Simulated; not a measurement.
# Nudged elastic band run: BFH₅P

input.yaml

```yaml
crystal:
  periodic: [false, false, false]
  atoms:
    - { symbol: B, position_ang: [-0.001062, 0.314747, 0.022427] }
    - { symbol: H, position_ang: [-0.228783, 0.767212, 1.13106] }
    - { symbol: H, position_ang: [1.113047, 0.143049, -0.438015] }
    - { symbol: F, position_ang: [-1.042681, 0.065089, -0.767446] }
    - { symbol: P, position_ang: [0.229401, -2.908388, 1.156748] }
    - { symbol: H, position_ang: [-0.699804, -2.700801, 0.076412] }
    - { symbol: H, position_ang: [1.359278, -2.540116, 0.343358] }
    - { symbol: H, position_ang: [0.055003, -1.563192, 1.652757] }
basis:
  gaussian: { orbitals: def2-SVP }
hamiltonian:
  xc: pbe
  dispersion: d4
neb:
  order_check: false
  images: 5
  f_tol: 0.05
  max_iterations: 60
  final_atoms:
    - { symbol: B, position_ang: [0.16008855, -0.75785967, -0.35712338] }
    - { symbol: H, position_ang: [-0.32932017, 0.96331715, 2.27389617] }
    - { symbol: H, position_ang: [1.1466578, -0.04005839, -0.39468019] }
    - { symbol: F, position_ang: [-0.9890955, -0.26003163, -0.81643461] }
    - { symbol: P, position_ang: [0.21082172, -2.48275995, 0.48451437] }
    - { symbol: H, position_ang: [-0.67209762, -3.18129998, -0.40523423] }
    - { symbol: H, position_ang: [1.44301741, -2.90808651, -0.11455391] }
    - { symbol: H, position_ang: [-0.18567319, 0.24437897, 2.50691679] }
  initial_path:
    images:
      - { positions_ang: [[-0.001062, 0.314747, 0.022427], [-0.228783, 0.767212, 1.13106], [1.113047, 0.143049, -0.438015], [-1.042681, 0.065089, -0.767446], [0.229401, -2.908388, 1.156748], [-0.699804, -2.700801, 0.076412], [1.359278, -2.540116, 0.343358], [0.055003, -1.563192, 1.652757]] }
      - { positions_ang: [[0.00284824, 0.20956495, 0.01342412], [-0.15076923, 0.51329137, 1.26583873], [1.08976894, 0.09127543, -0.49064867], [-1.07180772, 0.0455828, -0.73450693], [0.18032384, -2.63688705, 1.00485647], [-0.6966325, -2.77140357, -0.00393552], [1.38212951, -2.54252426, 0.46368574], [0.04853792, -1.33129966, 1.65858707]] }
      - { positions_ang: [[0.00675848, 0.1043829, 0.00442124], [-0.07275547, 0.25937074, 1.40061745], [1.06649087, 0.03950186, -0.54328234], [-1.10093445, 0.0260766, -0.70156786], [0.13124669, -2.36538611, 0.85296493], [-0.693461, -2.84200615, -0.08428305], [1.40498102, -2.54493253, 0.58401348], [0.04207284, -1.09940732, 1.66441714]] }
      - { positions_ang: [[0.01066872, -0.00079916, -0.00458164], [0.0052583, 0.00545011, 1.53539618], [1.04321281, -0.01227171, -0.595916], [-1.13006117, 0.0065704, -0.66862879], [0.08216953, -2.09388516, 0.7010734], [-0.6902895, -2.91260872, -0.16463057], [1.42783254, -2.54734079, 0.70434122], [0.03560777, -0.86751498, 1.67024721]] }
      - { positions_ang: [[0.06047533, -0.25315266, -0.12209555], [-0.10626786, 0.32473912, 1.78156284], [1.07769447, -0.02153393, -0.5288374], [-1.08307261, -0.08229694, -0.7178974], [0.12505359, -2.22351009, 0.62888706], [-0.68422554, -3.00217247, -0.24483179], [1.43289416, -2.66758936, 0.43137618], [-0.03815255, -0.49688366, 1.94913707]] }
      - { positions_ang: [[0.11028194, -0.50550617, -0.23960947], [-0.21779402, 0.64402814, 2.0277295], [1.11217614, -0.03079616, -0.4617588], [-1.03608406, -0.17116429, -0.767166], [0.16793765, -2.35313502, 0.55670071], [-0.67816158, -3.09173623, -0.32503301], [1.43795578, -2.78783794, 0.15841113], [-0.11191287, -0.12625234, 2.22802693]] }
      - { positions_ang: [[0.16008855, -0.75785967, -0.35712338], [-0.32932017, 0.96331715, 2.27389617], [1.1466578, -0.04005839, -0.39468019], [-0.9890955, -0.26003163, -0.81643461], [0.21082172, -2.48275995, 0.48451437], [-0.67209762, -3.18129998, -0.40523423], [1.44301741, -2.90808651, -0.11455391], [-0.18567319, 0.24437897, 2.50691679]] }
```

Run as:

```bash
$ dft run input.yaml --threads 1 --pin off --max-ram 2048MiB --backend cpu --events-out ev --progress --plain --runs-dir out
```

Output, in part (warnings, iteration lines, the closing report on the highest movable image, with atoms numbered from 0):

```
NEB end point (image 0): max|allowed force component| = 8.734e-3 eV/Å (the criterion of neb.relax_end_points is 1.000e-2)
NEB end point (image 6): max|allowed force component| = 1.795e-2 eV/Å (the criterion of neb.relax_end_points is 1.000e-2)
NEB iter   1: max|band force component| = 4.527e0 eV/Å  barrier→ = 2.8799 eV  barrier← = 2.8834 eV  Δτ_max = 0.2000 Å  (170 SCF iters)
NEB iter   2: max|band force component| = 2.527e0 eV/Å  barrier→ = 1.6862 eV  barrier← = 1.6897 eV  Δτ_max = 0.2000 Å  (155 SCF iters)
NEB iter   3: max|band force component| = 1.483e0 eV/Å  barrier→ = 1.4417 eV  barrier← = 1.4452 eV  Δτ_max = 0.1656 Å  (159 SCF iters)
NEB iter   4: max|band force component| = 1.637e0 eV/Å  barrier→ = 0.9411 eV  barrier← = 0.9446 eV  Δτ_max = 0.0822 Å  (141 SCF iters)
NEB iter   5: max|band force component| = 1.736e0 eV/Å  barrier→ = 0.8109 eV  barrier← = 0.8144 eV  Δτ_max = 0.0826 Å  (134 SCF iters)
NEB iter   6: max|band force component| = 6.485e-1 eV/Å  barrier→ = 0.6927 eV  barrier← = 0.6962 eV  Δτ_max = 0.1641 Å  (134 SCF iters)
NEB iter   7: max|band force component| = 5.370e-1 eV/Å  barrier→ = 0.5948 eV  barrier← = 0.5983 eV  CI = image 3  Δτ_max = 0.2000 Å  (132 SCF iters)
NEB iter   8: max|band force component| = 7.533e-1 eV/Å  barrier→ = 0.8455 eV  barrier← = 0.8490 eV  CI = image 3  Δτ_max = 0.1013 Å  (136 SCF iters)
NEB iter   9: max|band force component| = 1.488e0 eV/Å  barrier→ = 0.8785 eV  barrier← = 0.8820 eV  CI = image 3  Δτ_max = 0.0503 Å  (132 SCF iters)
NEB iter  10: max|band force component| = 3.612e-1 eV/Å  barrier→ = 0.8147 eV  barrier← = 0.8182 eV  CI = image 3  Δτ_max = 0.1002 Å  (132 SCF iters)
NEB iter  11: max|band force component| = 5.789e-1 eV/Å  barrier→ = 0.8048 eV  barrier← = 0.8083 eV  CI = image 3  Δτ_max = 0.0502 Å  (132 SCF iters)
NEB iter  12: max|band force component| = 1.275e-1 eV/Å  barrier→ = 0.7998 eV  barrier← = 0.8033 eV  CI = image 3  Δτ_max = 0.0298 Å  (133 SCF iters)
NEB iter  13: max|band force component| = 8.158e-2 eV/Å  barrier→ = 0.7980 eV  barrier← = 0.8015 eV  CI = image 3  Δτ_max = 0.0248 Å  (131 SCF iters)
NEB iter  14: max|band force component| = 3.577e-2 eV/Å  barrier→ = 0.7973 eV  barrier← = 0.8008 eV  CI = image 3  Δτ_max = 0.0359 Å  (234 SCF iters)
NEB iter  15: max|band force component| = 1.130e-1 eV/Å  barrier→ = 0.7939 eV  barrier← = 0.7974 eV  CI = image 3  Δτ_max = 0.0179 Å  (26 SCF iters)
NEB iter  16: max|band force component| = 7.488e-2 eV/Å  barrier→ = 0.7940 eV  barrier← = 0.7975 eV  CI = image 3  Δτ_max = 0.0360 Å  (135 SCF iters)
NEB iter  17: max|band force component| = 1.351e-1 eV/Å  barrier→ = 0.7930 eV  barrier← = 0.7965 eV  CI = image 3  Δτ_max = 0.0180 Å  (131 SCF iters)
NEB iter  18: max|band force component| = 7.817e-2 eV/Å  barrier→ = 0.7920 eV  barrier← = 0.7955 eV  CI = image 3  Δτ_max = 0.0180 Å  (135 SCF iters)
NEB iter  19: max|band force component| = 7.594e-2 eV/Å  barrier→ = 0.7910 eV  barrier← = 0.7944 eV  CI = image 3  Δτ_max = 0.0180 Å  (135 SCF iters)
NEB iter  20: max|band force component| = 7.179e-2 eV/Å  barrier→ = 0.7898 eV  barrier← = 0.7933 eV  CI = image 3  Δτ_max = 0.0360 Å  (136 SCF iters)
NEB iter  21: max|band force component| = 6.652e-2 eV/Å  barrier→ = 0.7872 eV  barrier← = 0.7907 eV  CI = image 3  Δτ_max = 0.0718 Å  (133 SCF iters)
NEB iter  22: max|band force component| = 8.541e-2 eV/Å  barrier→ = 0.7815 eV  barrier← = 0.7850 eV  CI = image 3  Δτ_max = 0.0359 Å  (130 SCF iters)
NEB iter  23: max|band force component| = 9.674e-2 eV/Å  barrier→ = 0.7783 eV  barrier← = 0.7818 eV  CI = image 3  Δτ_max = 0.0179 Å  (132 SCF iters)
NEB iter  24: max|band force component| = 5.779e-2 eV/Å  barrier→ = 0.7766 eV  barrier← = 0.7801 eV  CI = image 3  Δτ_max = 0.0179 Å  (134 SCF iters)
NEB iter  25: max|band force component| = 7.878e-2 eV/Å  barrier→ = 0.7748 eV  barrier← = 0.7783 eV  CI = image 3  Δτ_max = 0.0090 Å  (133 SCF iters)
NEB iter  26: max|band force component| = 6.314e-2 eV/Å  barrier→ = 0.7739 eV  barrier← = 0.7774 eV  CI = image 3  Δτ_max = 0.0045 Å  (134 SCF iters)
NEB iter  27: max|band force component| = 5.425e-2 eV/Å  barrier→ = 0.7735 eV  barrier← = 0.7770 eV  CI = image 3  Δτ_max = 0.0090 Å  (110 SCF iters)
NEB iter  28: max|band force component| = 5.256e-2 eV/Å  barrier→ = 0.7726 eV  barrier← = 0.7761 eV  CI = image 3  Δτ_max = 0.0179 Å  (123 SCF iters)
NEB iter  29: max|band force component| = 5.002e-2 eV/Å  barrier→ = 0.7707 eV  barrier← = 0.7742 eV  CI = image 3  Δτ_max = 0.0359 Å  (135 SCF iters)
NEB iter  30: max|band force component| = 4.531e-2 eV/Å  barrier→ = 0.7670 eV  barrier← = 0.7704 eV  CI = image 3  Δτ_max = 0.0359 Å  (130 SCF iters)
NEB iter  31: max|band force component| = 9.664e-2 eV/Å  barrier→ = 0.7630 eV  barrier← = 0.7665 eV  CI = image 3  Δτ_max = 0.0720 Å  (26 SCF iters)
NEB iter  32: max|band force component| = 8.069e-2 eV/Å  barrier→ = 0.7550 eV  barrier← = 0.7585 eV  CI = image 3  Δτ_max = 0.1436 Å  (132 SCF iters)
NEB iter  33: max|band force component| = 1.748e-1 eV/Å  barrier→ = 0.7389 eV  barrier← = 0.7424 eV  CI = image 3  Δτ_max = 0.0718 Å  (133 SCF iters)
NEB iter  34: max|band force component| = 1.252e0 eV/Å  barrier→ = 0.7314 eV  barrier← = 0.7349 eV  CI = image 3  Δτ_max = 0.0359 Å  (133 SCF iters)
NEB iter  35: max|band force component| = 5.768e-1 eV/Å  barrier→ = 0.7278 eV  barrier← = 0.7312 eV  CI = image 3  Δτ_max = 0.0719 Å  (132 SCF iters)
NEB iter  36: max|band force component| = 1.015e-1 eV/Å  barrier→ = 0.7211 eV  barrier← = 0.7246 eV  CI = image 3  Δτ_max = 0.1405 Å  (132 SCF iters)
NEB iter  37: max|band force component| = 2.592e-1 eV/Å  barrier→ = 0.7156 eV  barrier← = 0.7191 eV  CI = image 3  Δτ_max = 0.0726 Å  (140 SCF iters)
NEB iter  38: max|band force component| = 7.906e-2 eV/Å  barrier→ = 0.7133 eV  barrier← = 0.7168 eV  CI = image 3  Δτ_max = 0.0431 Å  (132 SCF iters)
NEB iter  39: max|band force component| = 5.096e-2 eV/Å  barrier→ = 0.7124 eV  barrier← = 0.7159 eV  CI = image 3  Δτ_max = 0.0184 Å  (134 SCF iters)
NEB iter  40: max|band force component| = 5.146e-2 eV/Å  barrier→ = 0.7122 eV  barrier← = 0.7157 eV  CI = image 3  Δτ_max = 0.0140 Å  (132 SCF iters)
NEB iter  41: max|band force component| = 2.218e-2 eV/Å  barrier→ = 0.7120 eV  barrier← = 0.7155 eV  CI = image 3  Δτ_max = 0.0000 Å  (254 SCF iters)
Total energy: -12749.08183915 eV, -468.5201159506 hartree
Atom 0 at     0.173484    -0.287175     0.216893 Å, force     0.013620     0.008808     0.014286 eV/Å
Atom 1 at    -0.387731     0.360942     1.210484 Å, force    -0.005843    -0.004114    -0.003854 eV/Å
Atom 2 at     1.320403     0.109746     0.298922 Å, force    -0.002230     0.000796    -0.007116 eV/Å
Atom 3 at    -0.557981    -0.206822    -0.932927 Å, force    -0.003558     0.000987    -0.002800 eV/Å
Atom 4 at     0.569059    -2.301528     0.881384 Å, force     0.001404    -0.005945     0.001464 eV/Å
Atom 5 at    -0.759719    -2.854054     0.747581 Å, force    -0.001115     0.003412     0.000719 eV/Å
Atom 6 at     0.824883    -2.477417    -0.523449 Å, force    -0.001130    -0.000915     0.000459 eV/Å
Atom 7 at    -0.397999    -0.766092     1.278412 Å, force    -0.001148    -0.003029    -0.003159 eV/Å
Dipole moment:    -0.088460    -0.084508     0.235069 e Å
```

It converged. The band force fell under the threshold earlier too, but the program's further tests of the path sent the band on. A vibrational analysis at the climbing image gives one clearly imaginary mode, 779i cm⁻¹: a first-order saddle point. The orbitals stay closed-shell, which can raise the energy where a bond breaks towards radicals; this wasn't checked here.

Final band (atoms are numbered from 1 in the order of the input):

```csv
image,path coordinate (Å),energy (kJ/mol),B1–H2 (Å),P5–H8 (Å),B1–P5 (Å)
0,0.00,0.0,1.22,1.44,3.42
1,0.93,0.4,1.22,1.45,3.37
2,1.86,8.3,1.22,1.47,2.91
3,2.79,68.7,1.31,1.86,2.16
4,3.82,26.1,2.04,2.57,1.96
5,4.85,5.0,2.67,2.98,1.93
6,5.89,-0.3,3.18,3.42,1.92
```

Run time: 2.6 min on 1 thread of Intel(R) Xeon(R) 6975P-C (Granite Rapids), on a shared host, peak memory 0.14 GiB.
